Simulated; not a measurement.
For antifluorite Na2Se, LDA (plane waves, PAW) gives:

* **lattice parameter a**: 6.644 Å
* **bulk modulus**: 28.8 GPa
* **cohesive energy**: 3.08 eV/atom
* **band gap**: 2.04 eV

### Question
What does r²SCAN (plane waves, PAW) give for the same quantities?

### Answer

- lattice constant a: 6.783 Å (rises by 2.1 %)
- bulk modulus: 26.3 GPa (shrinks by 8.7 %)
- cohesive energy: 2.82 eV/atom (decreases by 0.26 eV/atom)
- band gap: 2.66 eV (rises by 0.62 eV)

Changes are worked out from the printed values.

Unless a cell is named, each level is at its own relaxed cell (LDA 24.44, r²SCAN 26.00 Å³/atom).

Spin–orbit coupling is included only where a level's name says +SOC; with heavier elements it mostly lowers gaps and can invert bands. Density-functional gaps are differences of (generalised) Kohn–Sham levels.

Caveats: the bulk modulus is −V dP/dV from two relaxed cells at ±2 % in volume (LDA, r²SCAN). The program's density-functional and Hartree–Fock values are scalar-relativistic unless marked +SOC, with PAW data made under PBE.
